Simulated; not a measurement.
Nudged elastic band run: AlH7OSi

input.yaml

```yaml
crystal:
  periodic: [false, false, false]
  atoms:
    - { symbol: Al, position_ang: [0.596937, -1.182252, -0.654811] }
    - { symbol: O, position_ang: [1.833762, -0.677284, -1.752884] }
    - { symbol: H, position_ang: [-0.949305, -1.135976, -1.091852] }
    - { symbol: H, position_ang: [1.132341, -1.934397, 0.645491] }
    - { symbol: H, position_ang: [0.416777, 0.663852, 0.408056] }
    - { symbol: Si, position_ang: [-0.883078, 1.046633, 1.104341] }
    - { symbol: H, position_ang: [1.633896, -0.29132, -2.619862] }
    - { symbol: H, position_ang: [-0.508307, 2.022963, 2.182499] }
    - { symbol: H, position_ang: [-1.786719, 1.681806, 0.089762] }
    - { symbol: H, position_ang: [-1.486304, -0.194025, 1.689362] }
basis:
  gaussian: { orbitals: def2-SVP }
hamiltonian:
  xc: pbe
  dispersion: d4
neb:
  order_check: false
  images: 5
  f_tol: 0.03
  max_iterations: 60
  final_atoms:
    - { symbol: Al, position_ang: [0.07002911, -1.22696947, -0.16830588] }
    - { symbol: O, position_ang: [1.10639484, -0.02606098, -1.48741999] }
    - { symbol: H, position_ang: [-0.91558897, -1.99234658, -1.17977302] }
    - { symbol: H, position_ang: [1.35775314, -1.97774314, 0.44060757] }
    - { symbol: H, position_ang: [0.59891369, 0.75780283, -1.78289345] }
    - { symbol: Si, position_ang: [-0.87874837, 0.66237527, 1.11798952] }
    - { symbol: H, position_ang: [1.935439, 0.32157262, -1.10022278] }
    - { symbol: H, position_ang: [0.16062454, 1.41077909, 1.92992872] }
    - { symbol: H, position_ang: [-1.42285983, 1.71581329, 0.16295487] }
    - { symbol: H, position_ang: [-2.01195714, 0.35477709, 2.06723644] }
  initial_path:
    images:
      - { positions_ang: [[0.596937, -1.182252, -0.654811], [1.833762, -0.677284, -1.752884], [-0.949305, -1.135976, -1.091852], [1.132341, -1.934397, 0.645491], [0.416777, 0.663852, 0.408056], [-0.883078, 1.046633, 1.104341], [1.633896, -0.29132, -2.619862], [-0.508307, 2.022963, 2.182499], [-1.786719, 1.681806, 0.089762], [-1.486304, -0.194025, 1.689362]] }
      - { positions_ang: [[0.46189954, -1.25451951, -0.51105323], [1.64991402, -0.43541889, -1.64432528], [-0.94258777, -1.48180462, -1.05191343], [1.13002189, -2.04501044, 0.65144804], [0.44977738, 0.60303531, 0.10828093], [-0.83184042, 1.00410618, 1.01623644], [1.69626839, -0.00715089, -2.42210848], [-0.33857204, 1.93073396, 2.06061292], [-1.71824453, 1.7537176, 0.10593358], [-1.55663646, -0.06768872, 1.6869905]] }
      - { positions_ang: [[0.32686208, -1.32678702, -0.36729545], [1.46606604, -0.19355377, -1.53576655], [-0.93587053, -1.82763323, -1.01197487], [1.12770278, -2.15562387, 0.65740509], [0.48277776, 0.54221863, -0.19149414], [-0.78060285, 0.96157935, 0.92813187], [1.75864078, 0.27701823, -2.22435495], [-0.16883708, 1.83850493, 1.93872684], [-1.64977006, 1.8256292, 0.12210515], [-1.62696892, 0.05864756, 1.68461901]] }
      - { positions_ang: [[0.19182462, -1.39905454, -0.22353768], [1.28221806, 0.04831134, -1.42720783], [-0.9291533, -2.17346185, -0.9720363], [1.12538367, -2.26623731, 0.66336213], [0.51577814, 0.48140194, -0.49126921], [-0.72936527, 0.91905253, 0.84002731], [1.82101317, 0.56118734, -2.02660143], [0.00089787, 1.74627589, 1.81684077], [-1.58129559, 1.8975408, 0.13827673], [-1.69730138, 0.18498385, 1.68224751]] }
      - { positions_ang: [[0.15122612, -1.34169285, -0.20512708], [1.22361032, 0.02352057, -1.44727855], [-0.92463185, -2.1130901, -1.04128188], [1.20284016, -2.17007259, 0.58911061], [0.54348999, 0.57353557, -0.92181062], [-0.77915964, 0.83349344, 0.93268138], [1.85915511, 0.48131577, -1.71780855], [0.0541401, 1.63444363, 1.85453675], [-1.52848367, 1.83696496, 0.14650277], [-1.80218664, 0.24158159, 1.81057716]] }
      - { positions_ang: [[0.11062762, -1.28433116, -0.18671648], [1.16500258, -0.00127021, -1.46734927], [-0.92011041, -2.05271834, -1.11052745], [1.28029665, -2.07390786, 0.51485909], [0.57120184, 0.6656692, -1.35235203], [-0.82895401, 0.74793435, 1.02533545], [1.89729705, 0.40144419, -1.40901566], [0.10738232, 1.52261136, 1.89223274], [-1.47567175, 1.77638912, 0.15472882], [-1.90707189, 0.29817934, 1.9389068]] }
      - { positions_ang: [[0.07002911, -1.22696947, -0.16830588], [1.10639484, -0.02606098, -1.48741999], [-0.91558897, -1.99234658, -1.17977302], [1.35775314, -1.97774314, 0.44060757], [0.59891369, 0.75780283, -1.78289345], [-0.87874837, 0.66237527, 1.11798952], [1.935439, 0.32157262, -1.10022278], [0.16062454, 1.41077909, 1.92992872], [-1.42285983, 1.71581329, 0.16295487], [-2.01195714, 0.35477709, 2.06723644]] }
```

Run as:

```bash
$ dft run input.yaml --threads 2 --pin off --max-ram 3072MiB --backend cpu --events-out ev --progress --plain --runs-dir out
```

Output, in part (warnings, iteration lines, the closing report on the highest movable image, with atoms numbered from 0):

```
NEB end point (image 0): max|allowed force component| = 2.785e-2 eV/Å (the criterion of neb.relax_end_points is 1.000e-2)
NEB end point (image 6): max|allowed force component| = 2.560e-2 eV/Å (the criterion of neb.relax_end_points is 1.000e-2)
NEB iter   1: max|band force component| = 1.051e1 eV/Å  barrier→ = 1.9208 eV  barrier← = 1.5549 eV  Δτ_max = 0.2000 Å  (170 SCF iters)
NEB iter   2: max|band force component| = 1.784e0 eV/Å  barrier→ = 1.3522 eV  barrier← = 0.9863 eV  Δτ_max = 0.2000 Å  (151 SCF iters)
NEB iter   3: max|band force component| = 2.413e0 eV/Å  barrier→ = 1.2567 eV  barrier← = 0.8908 eV  Δτ_max = 0.0995 Å  (138 SCF iters)
NEB iter   4: max|band force component| = 6.027e-1 eV/Å  barrier→ = 1.1666 eV  barrier← = 0.8007 eV  Δτ_max = 0.2000 Å  (130 SCF iters)
NEB iter   5: max|band force component| = 1.158e0 eV/Å  barrier→ = 1.1352 eV  barrier← = 0.7693 eV  Δτ_max = 0.0989 Å  (131 SCF iters)
NEB iter   6: max|band force component| = 5.500e-1 eV/Å  barrier→ = 0.9734 eV  barrier← = 0.6075 eV  Δτ_max = 0.1996 Å  (131 SCF iters)
NEB iter   7: max|band force component| = 3.920e0 eV/Å  barrier→ = 1.1705 eV  barrier← = 0.8046 eV  Δτ_max = 0.0998 Å  (138 SCF iters)
NEB iter   8: max|band force component| = 3.571e-1 eV/Å  barrier→ = 0.8362 eV  barrier← = 0.4703 eV  CI = image 3  Δτ_max = 0.2000 Å  (130 SCF iters)
NEB iter   9: max|band force component| = 7.187e-1 eV/Å  barrier→ = 1.0403 eV  barrier← = 0.6745 eV  CI = image 3  Δτ_max = 0.0999 Å  (140 SCF iters)
NEB iter  10: max|band force component| = 6.485e-1 eV/Å  barrier→ = 1.0464 eV  barrier← = 0.6805 eV  CI = image 3  Δτ_max = 0.1009 Å  (131 SCF iters)
NEB iter  11: max|band force component| = 4.561e-1 eV/Å  barrier→ = 1.1121 eV  barrier← = 0.7462 eV  CI = image 3  Δτ_max = 0.1066 Å  (131 SCF iters)
NEB iter  12: max|band force component| = 2.817e-1 eV/Å  barrier→ = 1.1062 eV  barrier← = 0.7403 eV  CI = image 3  Δτ_max = 0.0448 Å  (128 SCF iters)
NEB iter  13: max|band force component| = 1.648e-1 eV/Å  barrier→ = 1.0933 eV  barrier← = 0.7274 eV  CI = image 3  Δτ_max = 0.0673 Å  (134 SCF iters)
NEB iter  14: max|band force component| = 1.487e-1 eV/Å  barrier→ = 1.0864 eV  barrier← = 0.7205 eV  CI = image 3  Δτ_max = 0.0431 Å  (127 SCF iters)
NEB iter  15: max|band force component| = 1.062e-1 eV/Å  barrier→ = 1.0867 eV  barrier← = 0.7209 eV  CI = image 3  Δτ_max = 0.0326 Å  (132 SCF iters)
NEB iter  16: max|band force component| = 3.828e-2 eV/Å  barrier→ = 1.0859 eV  barrier← = 0.7200 eV  CI = image 3  Δτ_max = 0.0198 Å  (136 SCF iters)
NEB iter  17: max|band force component| = 3.855e-2 eV/Å  barrier→ = 1.0855 eV  barrier← = 0.7197 eV  CI = image 3  Δτ_max = 0.0248 Å  (128 SCF iters)
NEB iter  18: max|band force component| = 1.965e-2 eV/Å  barrier→ = 1.0855 eV  barrier← = 0.7196 eV  CI = image 3  Δτ_max = 0.0000 Å  (251 SCF iters)
Total energy: -16618.29203711 eV, -610.7109680810 hartree
Atom 0 at     0.314628    -1.240252    -0.285441 Å, force    -0.002132    -0.001388     0.001039 eV/Å
Atom 1 at     1.471303    -0.063463    -1.203378 Å, force    -0.000972     0.012922     0.001694 eV/Å
Atom 2 at    -0.853968    -1.816714    -1.211493 Å, force     0.000805    -0.000748    -0.000330 eV/Å
Atom 3 at     1.054129    -2.005441     0.898823 Å, force    -0.001574     0.000908     0.000898 eV/Å
Atom 4 at     0.643034     0.587473    -0.461127 Å, force     0.001117    -0.010420    -0.002470 eV/Å
Atom 5 at    -0.698663     0.939592     0.836449 Å, force     0.002640    -0.005561    -0.003397 eV/Å
Atom 6 at     1.270765     0.140295    -2.138310 Å, force     0.000358    -0.002175    -0.001128 eV/Å
Atom 7 at     0.011631     1.688677     1.931749 Å, force    -0.000277     0.001585     0.001635 eV/Å
Atom 8 at    -1.640148     1.871336     0.117668 Å, force    -0.000172     0.002441     0.001651 eV/Å
Atom 9 at    -1.572711    -0.101502     1.515162 Å, force     0.000205     0.002436     0.000408 eV/Å
Dipole moment:     0.080244     0.137580    -0.416884 e Å
```

The run converged. A vibrational analysis at the climbing image gives one clearly imaginary mode, 1088i cm⁻¹: a first-order saddle point. The orbitals stay closed-shell, which can raise the energy where a bond breaks towards radicals; this wasn't checked here.

Final band (atoms are numbered from 1 in the order of the input):

```tsv
image	path coordinate (Å)	energy (eV)	H5–Si6 (Å)	Al1–Si6 (Å)	O2–H5 (Å)
0	0.00	0.00	1.52	3.20	2.91
1	0.83	0.01	1.52	3.22	2.71
2	1.65	0.15	1.53	3.06	2.20
3	2.48	1.09	1.90	2.65	1.29
4	3.71	0.41	2.93	2.48	0.98
5	4.93	0.39	3.18	2.48	0.98
6	6.16	0.37	3.26	2.47	0.98
```

Time of the run: 120 s on 2 threads of Intel(R) Xeon(R) Platinum 8259CL CPU @ 2.50GHz (Skylake/Cascade Lake), with other jobs on the host, peak memory 0.13 GiB.
